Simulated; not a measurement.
Compare A (`NC=C=C(F)F`) with its isomer B (`FCC1(F)C=N1`).

Computed with an electronic-structure code on PBE0-D4/def2-TZVP structures; ΔE is electronic, products minus reactants. CCSD(T)/CBS is the MP2 limit (def2-TZVPP, def2-QZVPP) plus CCSD(T) − MP2 in def2-TZVPP, frozen cores. Functionals use def2-TZVPP. B3LYP here is the variant with VWN-RPA as its local correlation; programs differ in this. One conformer a species, not always the lowest.

Which is lower in electronic energy at CCSD(T)/CBS, and by how much? (Estimate.)

The program gave: A, by 4.2 kcal/mol.

Give E(B) − E(A) in kcal/mol with B3LYP, MP2/def2-TZVPP, B3LYP-D4, r2SCAN-D4, PBE-D4, CCSD/def2-TZVPP, B2PLYP. (Best estimate.)

The calculation gave: B3LYP 11.7, MP2/def2-TZVPP 2.7, B3LYP-D4 11.2, r2SCAN-D4 10.1, PBE-D4 11.3, CCSD/def2-TZVPP 3.4, B2PLYP 8.1. None reverses the order clearly.

Largest T1 diagnostic: 0.014.

From PBE to PBE0 (25 % exact exchange), in def2-TZVPP and without D4, E(B) − E(A) moves by −3.1 kcal/mol.

Wall-clock times of runs on species here (9 atoms): PBE-D4/def2-TZVPP single point (2 runs), 1.9 to 2 s each; CCSD(T)/def2-TZVPP single point (2 runs), 2.2 to 2.3 min each. They ran on 4 threads of Arm Neoverse V1. The hosts were shared, so the times are rough. The program was a development build.
